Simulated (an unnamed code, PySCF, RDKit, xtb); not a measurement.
**BNH2S: from the formula to a structure**

Task: start from the formula BNH2S, draw up candidate structures, narrow them down in stages, and characterise the one that lies lowest at 298.15 K.

Plan: many cheap relaxations first (GFN2-xTB), then density-functional screening, relaxation at B3LYP-D3(BJ)/def2-SVP, vibrations and a final energy. The numbers are computed, not measured.

7 further runs of the same task are left out: 7 set aside as unsound or not needed.

**1. Possible bonding patterns**

A program enumerates the bonding patterns with one Lewis structure each (two rings at most, one unusual centre or charged pair), with their diastereomers. O–O, O–halogen and N–halogen bonds and N–N–N chains are not drawn. That gives 17 candidates.

c006 NB=S; c077 [BH2-]1N=[S+]1; c116 B#SN; c198 BS#N; c220 BN=S; c296 B=NS; c355 B1=[SH]N1; c374 B1N=[SH]1; c573 [B]NS; c623 B#[SH]=N; c645 N=BS; c652 B=[NH+][S-]; c654 B=S=N; c663 B=[SH]#N; c759 N#[B-][SH2+]; c888 [B]NS (triplet); c915 B1NS1.

Candidates are built by distance geometry, with a force field where one applies, in up to four conformers (letters a to d). 6 starts with atoms placed at random are added, to find patterns that the rules miss.

**2. First filter: tight binding**

All 23 starts are relaxed the same way. One of them, c157 (atoms placed at random), in full:

start.xyz reads:

```xyz
5
c157
B     -0.278240    -1.496610     0.969660
N      0.249330     1.738870    -0.069760
S      1.544980     0.461760    -0.549590
H     -1.280370    -0.172000     0.885110
H      0.588700    -0.141220     0.881660
```

Command:

```
$ xtb start.xyz --gfn 2 --opt
```

Log, cut to the lines that bear on the results:

```text
* xtb version 6.7.1
[...]
          :  # basis functions                  20          :
[...]
          :  # electrons                        16          :
[...]
          :  Hamiltonian                  GFN2-xTB          :
[...]
          :  net charge                          0          :
          :  unpaired electrons                  0          :
[...]
   *** convergence criteria satisfied after 45 iterations ***
[...]
   *** GEOMETRY OPTIMIZATION CONVERGED AFTER 25 ITERATIONS ***
[...]
   *** convergence criteria satisfied after 3 iterations ***
[...]
         ::                     SUMMARY                     ::
         :::::::::::::::::::::::::::::::::::::::::::::::::::::
         :: total energy              -8.300618670996 Eh    ::
         :: gradient norm              0.000170282478 Eh/a0 ::
         :: HOMO-LUMO gap              0.034217708529 eV    ::
         ::.................................................::
         :: SCC energy                -8.360686687688 Eh    ::
         :: -> isotropic ES            0.028784471656 Eh    ::
         :: -> anisotropic ES          0.002449594828 Eh    ::
         :: -> anisotropic XC          0.004956331614 Eh    ::
         :: -> dispersion             -0.002139979636 Eh    ::
         :: repulsion energy           0.060068016692 Eh    ::
         :: add. restraining           0.000000000000 Eh    ::
         :: total charge              -0.000000000000 e     ::
         :::::::::::::::::::::::::::::::::::::::::::::::::::::
[...]
         8        1.3193           -0.3586662              -9.7598 (HOMO)
         9        0.6807           -0.3574087              -9.7256 (LUMO)
[...]
     #   Z          covCN         q      C6AA      α(0)
     1   5          2.781     0.252    17.571     7.009
     2   7          0.915    -0.269    26.928     7.503
     3  16          1.813     0.136   135.605    19.600
     4   1          0.942    -0.052     4.129     3.177
     5   1          0.941    -0.067     4.540     3.331
[...]
     #   Z sym  total        # sym  WBO       # sym  WBO       # sym  WBO
 ---------------------------------------------------------------------------
     1   5      2.942 --     4      0.988     5      0.985     3      0.952
     2   7      1.899 --     3      1.871
     3  16      2.822 --     2      1.871     1      0.952
     4   1      0.995 --     1      0.988
     5   1      0.991 --     1      0.985
 ---------------------------------------------------------------------------
[...]
molecular dipole:
                 x           y           z       tot (Debye)
 q only:        0.195      -0.803       0.362
   full:        0.219      -1.007       0.460       2.868
molecular quadrupole (traceless):
[...]
          | TOTAL ENERGY               -8.300618670996 Eh   |
          | GRADIENT NORM               0.000170282478 Eh/α |
          | HOMO-LUMO GAP               0.034217708529 eV   |
           -------------------------------------------------
[...]
```

**3. The minima found**

23 of the 23 relaxations converged; 8 ended on a minimum already found. 15 distinct structures remain:

| label | start | SMILES after | spin | energy (kcal/mol) | note |
| --- | --- | --- | --- | --- | --- |
| c006a | drawn | NB=S | singlet | 0.0 |  |
| c927 | random and drawn | N=BS | singlet | 10.1 |  |
| c623a | drawn | B=NS | singlet | 22.6 | bonds changed |
| c915a | drawn and random | B1NS1 | singlet | 30.3 |  |
| c220a | drawn | BN=S | singlet | 32.2 |  |
| c374a | drawn | [BH]1[N][SH]1 ‡ | singlet | 49.2 |  |
| c077a | drawn | [BH2-]1N=[S+]1 | singlet | 55.3 |  |
| c759a | drawn | N#[B-][SH2+] | singlet | 86.1 |  |
| c654a | drawn | B=S=N | singlet | 92.9 |  |
| c157 | random | BS#N | singlet | 93.9 |  |
| c116a | drawn | [B]1[NH2][S]1 ‡ | singlet | 94.9 | bonds changed |
| c285 | random | [B][N][H][SH] ‡ | singlet | 96.1 |  |
| c573a | drawn | [B]NS | singlet | 97.0 |  |
| c198a | drawn | BS#N | singlet | 98.1 |  |
| c888a | drawn | [B][NH].[SH] ‡ | triplet | 113.5 | fell apart |

‡ marks the bonded skeleton alone, with all bonds drawn single: no Lewis structure was assigned that passes a check against the bond lengths.

GFN2-xTB has no spin polarisation, so it can't rank spin states and is rough for open shells.

**4. Screening with a density functional**

A choice of the minima (the low ones first, few conformers of a pattern, up to a cap) and the lowest that fell apart get a single point at r2SCAN-D4/def2-SVP on the tight-binding geometry, and one at HF/STO-3G for comparison. The lowest singlets are also tried as triplets at the same geometry (label ending in t). The first, c006a:

input.yaml reads:

```yaml
basis:
  gaussian: {orbitals: def2-SVP}
crystal:
  periodic: [false, false, false]
  atoms:
    - {symbol: B, position_ang: [0.108195, 0.995010, 1.110829]}
    - {symbol: "N", position_ang: [-0.189918, 0.309925, -0.036450]}
    - {symbol: S, position_ang: [0.459720, 1.802608, 2.462193]}
    - {symbol: H, position_ang: [-0.918931, 0.585297, -0.671946]}
    - {symbol: H, position_ang: [0.297558, -0.519525, -0.328781]}
hamiltonian: {xc: {name: r2SCAN}, dispersion: d4}
scf: {lower_state_search: off}
```

Command:

```
$ dft run input.yaml --threads 1 --pin off --max-ram 2610MiB --events-out events.jsonl --progress --plain --runs-dir runs
```

Log, cut to the lines that bear on the results:

```text
Warning: RAYON_NUM_THREADS=1 ignored (pool sized by the plan → 1); use --threads N
Functional definition: r2SCAN
  name "r2SCAN"
[...]
647 factors; their error is unknown
[...]
mean field -13028.81540579 eV, -478.8001349144 hartree, gradient 1.6e-6 eV, S^2 0.000000; 0 other end points of the search recorded, 0 dependent functions left out
reference -13028.81541329 eV, -478.8001351900 hartree; 15, 15 occupied and 41, 41 virtual orbitals, 647 factors
Total energy: -13028.83337431 eV, -478.8007952455 hartree
Checks for a lower state left out: stability, starts, cluster_reference, orbital_swaps, neighbouring_geometries, increment
```

Wall time 1.2 s (1 thread of Arm Neoverse V1, shared host).

Relative energies in kcal/mol, each column from its lowest structure that stays in one piece:

| label | SMILES | spin | GFN2-xTB | HF/STO-3G | r2SCAN-D4/def2-SVP |
| --- | --- | --- | --- | --- | --- |
| c006a | NB=S | singlet | 0.0 | 0.0 | 0.0 |
| c927 | N=BS | singlet | 10.1 | 12.3 | 22.6 |
| c915a | B1NS1 | singlet | 30.3 | 44.2 | 57.2 |
| c623a | B=NS | singlet | 22.6 | 35.9 | 59.5 |
| c220a | BN=S | singlet | 32.2 | 58.2 | 73.1 |
| c006at | NB=S | triplet | – | – | 105.9 |
| c888a | [B][NH].[SH] ‡ | triplet | 113.5 | 109.8 | 123.5 |
| c915at | B1NS1 | triplet | – | – | 123.9 |
| c927t | N=BS | triplet | – | – | 146.2 |

‡ marks the bonded skeleton alone, with all bonds drawn single: no Lewis structure was assigned that passes a check against the bond lengths.

**5. Refinement at B3LYP-D3(BJ)/def2-SVP**

3 candidates are relaxed at B3LYP-D3(BJ)/def2-SVP (chosen among the lowest in one piece). The first, c006a:

input.yaml: that of step 4 with these lines changed.

```diff
@@ -1,3 +1 @@
-basis:
-  gaussian: {orbitals: def2-SVP}
 crystal:
@@ -10,3 +8,12 @@
     - {symbol: H, position_ang: [0.297558, -0.519525, -0.328781]}
-hamiltonian: {xc: {name: r2SCAN}, dispersion: d4}
-scf: {lower_state_search: off}
+basis:
+  gaussian:
+    orbitals: def2-SVP
+total_charge: 0
+hamiltonian:
+  xc: {name: B3LYP}
+  dispersion: d3bj
+scf:
+  lower_state_search: off
+relax:
+  f_tol: 0.003
```

Command:

```
$ dft run input.yaml --threads 1 --pin off --max-ram 2610MiB --events-out events.jsonl --progress --plain --runs-dir runs
```

Log, cut to the lines that bear on the results:

```text
Warning: RAYON_NUM_THREADS=1 ignored (pool sized by the plan → 1); use --threads N
[...]
Functional definition: B3LYP
  name "B3LYP"
[...]
601 factors; integrals over basis functions are off by at most 3.0e-4 eV
[...]
mean field -13031.37537515 eV, -478.8942120534 hartree, gradient 8.5e-6 eV, S^2 0.000000; 0 other end points of the search recorded, 0 dependent functions left out
[...]
reference -13031.37556234 eV, -478.8942189322 hartree; 15, 15 occupied and 41, 41 virtual orbitals, 601 factors
relax step   1: F+E_penalty+E_count = -13031.52548464 eV  Δ(F+E_penalty+E_count) = +0.000e0 eV  max|allowed force component| = 5.824e-1 eV/Å  Δτ_max = 0.0000 Å  (13 SCF iters, accepted)
[...]
relax step   6: F+E_penalty+E_count = -13031.53664053 eV  Δ(F+E_penalty+E_count) = +2.858e-6 eV  max|allowed force component| = 2.326e-3 eV/Å  Δτ_max = 0.0027 Å  (13 SCF iters, rejected (line search))
[...]
relax step   7: F+E_penalty+E_count = -13031.53664396 eV  Δ(F+E_penalty+E_count) = -5.720e-7 eV  max|allowed force component| = 6.766e-4 eV/Å  Δτ_max = 0.0006 Å  (12 SCF iters, accepted)
Total energy: -13031.53683147 eV, -478.9001454637 hartree
Atom 0 at     0.108206     0.994987     1.110378 Å, force    -0.000163    -0.000337    -0.000529 eV/Å
Atom 1 at    -0.191920     0.305600    -0.043824 Å, force     0.000134     0.000371     0.000677 eV/Å
Atom 2 at     0.463004     1.809939     2.474821 Å, force     0.000018     0.000032     0.000014 eV/Å
Atom 3 at    -0.929262     0.592477    -0.677218 Å, force    -0.000165     0.000136    -0.000114 eV/Å
Atom 4 at     0.306596    -0.529688    -0.328312 Å, force     0.000177    -0.000201    -0.000047 eV/Å
Dipole moment:    -0.185748    -0.426599    -0.714142 e Å
Checks for a lower state left out: stability, starts, cluster_reference, orbital_swaps, neighbouring_geometries, increment
```

Wall time 7.8 s (1 thread of Arm Neoverse V1, shared host).

Energy change by step (eV): 0.0000, -0.0093, -0.0111, -0.0111, -0.0112, -0.0112, -0.0112.

After the run. Bond lengths: B1–N2 1.378 Å, B1–S3 1.628 Å, N2–H4 1.013 Å, N2–H5 1.013 Å. Angles: N2–B1–S3 180.0°, B1–N2–H4 122.7°, B1–N2–H5 122.7°, H4–N2–H5 114.6°.

**6. After refinement**

| label | spin | r2SCAN-D4/def2-SVP (kcal/mol) | B3LYP-D3(BJ)/def2-SVP, relaxed (kcal/mol) | time |
| --- | --- | --- | --- | --- |
| c006a | singlet | 0.0 | 0.0 | 7.8 s |
| c927 | singlet | 22.6 | 20.8 | 7.8 s |
| c915a | singlet | 57.2 | 55.3 | 13 s |

c006a: Bond lengths: B1–N2 1.378 Å, B1–S3 1.628 Å, N2–H4 1.013 Å, N2–H5 1.013 Å. Angles: N2–B1–S3 180.0°, B1–N2–H4 122.7°, B1–N2–H5 122.7°, H4–N2–H5 114.6°.

c927: Bond lengths: B1–N2 1.244 Å, B1–S3 1.782 Å, N2–H4 0.998 Å, S3–H5 1.354 Å. Angles: N2–B1–S3 177.6°, B1–N2–H4 179.9°, B1–S3–H5 94.3°.

c915a: Bond lengths: B1–N2 1.396 Å, B1–S3 1.786 Å, B1–H4 1.193 Å, N2–H5 1.022 Å. Angles: N2–B1–S3 72.0°, B1–N2–H5 121.9°, N2–B1–H4 142.8°, S3–B1–H4 145.3°. A long bond or contact: N2–S3 1.896 Å.

**7. Are they minima? Harmonic frequencies**

The lowest few in one piece go on as finalists. Harmonic vibrations at B3LYP-D3(BJ)/def2-SVP test each finalist and give the zero-point energy and the thermal terms. The first, c006a:

input.yaml reads:

```yaml
crystal:
  periodic: [false, false, false]
  atoms:
    - {symbol: B, position_ang: [0.108206, 0.994987, 1.110378]}
    - {symbol: "N", position_ang: [-0.191920, 0.305600, -0.043824]}
    - {symbol: S, position_ang: [0.463004, 1.809939, 2.474821]}
    - {symbol: H, position_ang: [-0.929262, 0.592477, -0.677218]}
    - {symbol: H, position_ang: [0.306596, -0.529688, -0.328312]}
basis:
  gaussian: {orbitals: def2-SVP}
magnetization: {spin_polarized: false, initial_magnetization: 0}
hamiltonian: {xc: {name: B3LYP}, dispersion: d3bj}
scf: {lower_state_search: off}
phonons: {}
```

Command:

```
$ dft run input.yaml --threads 1 --pin off --max-ram 2610MiB --events-out events.jsonl --progress --plain --runs-dir runs
```

Log, cut to the lines that bear on the results:

```text
Warning: RAYON_NUM_THREADS=1 ignored (pool sized by the plan → 1); use --threads N
Functional definition: B3LYP
  name "B3LYP"
[...]
603 factors; integrals over basis functions are off by at most 2.0e-4 eV
[...]
mean field -13031.38720872 eV, -478.8946469289 hartree, gradient 8.7e-6 eV, S^2 0.000000; 0 other end points of the search recorded, 0 dependent functions left out
[...]
reference -13031.38739623 eV, -478.8946538200 hartree; 15, 15 occupied and 41, 41 virtual orbitals, 603 factors
[...]
603 factors; integrals over basis functions are off by at most 2.0e-4 eV
[...]
mean field -13031.38717666 eV, -478.8946457507 hartree, gradient 2.8e-6 eV, S^2 0.000000; 0 other end points of the search recorded, 0 dependent functions left out
[...]
reference -13031.38736418 eV, -478.8946526422 hartree; 15, 15 occupied and 41, 41 virtual orbitals, 603 factors
[...]
reference -13031.38739141 eV, -478.8946536429 hartree; 15, 15 occupied and 41, 41 virtual orbitals, 603 factors
Total energy: -13031.53683169 eV, -478.9001454716 hartree
Atom 0 at     0.108206     0.994987     1.110378 Å, force    -0.000162    -0.000332    -0.000519 eV/Å
Atom 1 at    -0.191920     0.305600    -0.043824 Å, force     0.000122     0.000381     0.000671 eV/Å
Atom 2 at     0.463004     1.809939     2.474821 Å, force     0.000017     0.000028     0.000007 eV/Å
Atom 3 at    -0.929262     0.592477    -0.677218 Å, force    -0.000163     0.000137    -0.000110 eV/Å
Atom 4 at     0.306596    -0.529688    -0.328312 Å, force     0.000186    -0.000214    -0.000049 eV/Å
Dipole moment:    -0.185747    -0.426599    -0.714142 e Å
Vibrations: 287.43 321.83 394.98 754.10 889.04 1500.27 1668.83 3594.80 3690.27 cm⁻¹, zero-point energy 0.812193 eV
Checks for a lower state left out: stability, starts, cluster_reference, orbital_swaps, neighbouring_geometries, increment
```

Wall time 25 s (1 thread of Arm Neoverse V1, shared host).

**8. Thermal terms of the finalists**

At 298.15 K and 1 atm, ideal gas, rigid rotor and harmonic oscillator:

| label | SMILES | spin | point group | lowest mode (cm⁻¹) | zero-point (kcal/mol) | G − E (kcal/mol) |
| --- | --- | --- | --- | --- | --- | --- |
| c006a | NB=S | singlet | C2v | 287 | 18.7 | 3.4 |
| c927 | N=BS | singlet | Cs | 309 | 16.7 | 0.8 |
| c915a | B1NS1 | singlet | C1 | 522 | 17.2 | 1.0 |

Chiral structures get −RT ln 2 for their mirror image.

**9. The final energy**

Each finalist gets a single point at CCSD(T)/def2-TZVPP.

c006a, CCSD(T)/def2-TZVPP:

input.yaml reads:

```yaml
crystal:
  periodic: [false, false, false]
  atoms:
    - symbol: B
      position_ang: [0.108206, 0.994987, 1.110378]
    - symbol: "N"
      position_ang: [-0.191920, 0.305600, -0.043824]
    - symbol: S
      position_ang: [0.463004, 1.809939, 2.474821]
    - symbol: H
      position_ang: [-0.929262, 0.592477, -0.677218]
    - symbol: H
      position_ang: [0.306596, -0.529688, -0.328312]
basis:
  gaussian:
    orbitals: def2-TZVPP
total_charge: 0
correlation:
  method: ccsd_t
  frozen_orbitals: {B: 1, S: 5, "N": 1, H: 0}
```

Command:

```
$ dft run input.yaml --threads 1 --pin off --max-ram 2610MiB --events-out events.jsonl --progress --plain --runs-dir runs
```

Log, cut to the lines that bear on the results:

```text
Warning: RAYON_NUM_THREADS=1 ignored (pool sized by the plan → 1); use --threads N
Functional definition: HF
  name "HF"
[...]
778 factors; integrals over basis functions are off by at most 8.1e-4 eV
[...]
mean field -13005.39154958 eV, -477.9393240759 hartree, gradient 6.0e-6 eV, S^2 0.000000; 0 other end points of the search recorded, 0 dependent functions left out
7 core orbitals not correlated: weight in the atoms' cores, before any rotation towards them, 1.000 or more for the frozen orbitals, at most 0.000 for the correlated occupied ones
reference -13005.39154958 eV, -477.9393240759 hartree; 8, 8 occupied and 117, 117 virtual orbitals, 778 factors
second order -12.73122868 eV of doubles, -0.00000000 eV of singles
cycle   1  -12.97787260 eV  change   -2.5e-1 eV  update   8.7e-2
[...]
cycle  10  -13.35832959 eV  change    1.0e-5 eV  update   1.0e-5
perturbative correction -0.65318849 eV, -0.0240042341 hartree
Total energy: -13019.40306765 eV, -478.4542378678 hartree
```

Wall time 13 s (1 thread of Arm Neoverse V1, shared host); peak memory 0.63 GiB.

**10. c927 at CCSD(T)/def2-TZVPP**

input.yaml reads:

```yaml
crystal:
  periodic: [false, false, false]
  atoms:
    - {symbol: B, position_ang: [-0.214559, -0.182999, 0.508871]}
    - {symbol: N, position_ang: [0.475327, -1.147580, 0.132858]}
    - {symbol: S, position_ang: [-1.234134, 1.201502, 0.978546]}
    - {symbol: H, position_ang: [1.029392, -1.921527, -0.166868]}
    - {symbol: H, position_ang: [-0.752365, 1.258774, 2.242794]}
basis:
  gaussian: {orbitals: def2-TZVPP}
correlation: {method: ccsd_t, frozen_orbitals: {B: 1, S: 5, "N": 1, H: 0}}
```

Command:

```
$ dft run input.yaml --threads 1 --pin off --max-ram 2610MiB --events-out events.jsonl --progress --plain --runs-dir runs
```

Log, cut to the lines that bear on the results:

```text
Warning: RAYON_NUM_THREADS=1 ignored (pool sized by the plan → 1); use --threads N
Functional definition: HF
  name "HF"
[...]
785 factors; integrals over basis functions are off by at most 8.8e-4 eV
[...]
mean field -13004.35947013 eV, -477.9013958557 hartree, gradient 4.8e-6 eV, S^2 0.000000; 0 other end points of the search recorded, 0 dependent functions left out
7 core orbitals not correlated: weight in the atoms' cores, before any rotation towards them, 1.000 or more for the frozen orbitals, at most 0.000 for the correlated occupied ones
reference -13004.35947013 eV, -477.9013958557 hartree; 8, 8 occupied and 117, 117 virtual orbitals, 785 factors
second order -12.88256473 eV of doubles, -0.00000000 eV of singles
cycle   1  -13.07905915 eV  change   -2.0e-1 eV  update   9.0e-2
[...]
cycle   9  -13.50679831 eV  change   -3.3e-6 eV  update   1.7e-5
perturbative correction -0.66285656 eV, -0.0243595293 hartree
Total energy: -13018.52912499 eV, -478.4221210675 hartree
```

It took 13 s on 1 thread of Arm Neoverse V1, shared host; peak memory 0.64 GiB.

**11. The ranking**

Energies in kcal/mol from c006a; G adds the thermal terms to the CCSD(T)/def2-TZVPP energy. The columns left of the relaxed level are at the tight-binding geometries.

| label | SMILES | spin | GFN2-xTB | HF/STO-3G | r2SCAN-D4/def2-SVP | B3LYP-D3(BJ)/def2-SVP | HF/def2-TZVPP | MP2/def2-TZVPP | CCSD(T)/def2-TZVPP | G | share at equilibrium | T1 |
| --- | --- | --- | --- | --- | --- | --- | --- | --- | --- | --- | --- | --- |
| c006a | NB=S | singlet | 0.0 | 0.0 | 0.0 | 0.0 | 0.0 | 0.0 | 0.0 | 0.0 | 100.0 % | 0.016 |
| c927 | N=BS | singlet | 10.1 | 12.3 | 22.6 | 20.8 | 23.8 | 20.3 | 20.2 | 17.6 | < 0.1 % | 0.015 |
| c915a | B1NS1 | singlet | 30.3 | 44.2 | 57.2 | 55.3 | 59.9 | 53.9 | 52.4 | 50.1 | < 0.1 % | 0.017 |

Lowest found: c006a, `NB=S`, a singlet of point group C2v. Bond lengths: B1–N2 1.378 Å, B1–S3 1.628 Å, N2–H4 1.013 Å, N2–H5 1.013 Å. Angles: N2–B1–S3 180.0°, B1–N2–H4 122.7°, B1–N2–H5 122.7°, H4–N2–H5 114.6°.

```xyz
5

B     0.1082    0.9950    1.1104
N    -0.1919    0.3056   -0.0438
S     0.4630    1.8099    2.4748
H    -0.9293    0.5925   -0.6772
H     0.3066   -0.5297   -0.3283
```

**12. Density, orbitals and dipole (PBE0/def2-TZVPD)**

input.yaml reads:

```yaml
crystal:
  periodic: [false, false, false]
  atoms:
    - {symbol: B, position_ang: [0.108206, 0.994987, 1.110378]}
    - {symbol: N, position_ang: [-0.191920, 0.305600, -0.043824]}
    - {symbol: S, position_ang: [0.463004, 1.809939, 2.474821]}
    - {symbol: H, position_ang: [-0.929262, 0.592477, -0.677218]}
    - {symbol: H, position_ang: [0.306596, -0.529688, -0.328312]}
basis:
  gaussian: {orbitals: def2-TZVPD}
hamiltonian: {xc: pbe0}
output: {forces: true, orbitals: {seedname: orbitals}}
```

Command:

```
$ dft run input.yaml --threads 1 --pin off --max-ram 2610MiB --events-out events.jsonl --progress --plain --runs-dir runs
```

Log, cut to the lines that bear on the results:

```text
Warning: RAYON_NUM_THREADS=1 ignored (pool sized by the plan → 1); use --threads N
Functional definition: PBE0
  name "PBE0"
[...]
761 factors; their error is unknown
[...]
mean field -13030.52924485 eV, -478.8631173384 hartree, gradient 2.6e-5 eV, S^2 0.000000; 0 other end points of the search recorded, 0 dependent functions left out
[...]
reference -13030.52928222 eV, -478.8631187115 hartree; 15, 15 occupied and 123, 123 virtual orbitals, 761 factors
Total energy: -13030.52928222 eV, -478.8631187115 hartree
Atom 0 at     0.108206     0.994987     1.110378 Å, force     0.017862     0.041075     0.068828 eV/Å
Atom 1 at    -0.191920     0.305600    -0.043824 Å, force    -0.025005    -0.057296    -0.095813 eV/Å
Atom 2 at     0.463004     1.809939     2.474821 Å, force    -0.074879    -0.172007    -0.288032 eV/Å
Atom 3 at    -0.929262     0.592477    -0.677218 Å, force     0.260856    -0.105490     0.219594 eV/Å
Atom 4 at     0.306596    -0.529688    -0.328312 Å, force    -0.178834     0.293717     0.095423 eV/Å
Dipole moment:    -0.187070    -0.429641    -0.719241 e Å
```

Wall time 3.3 s (1 thread of Arm Neoverse V1, shared host).

[end of part 1 of 2]
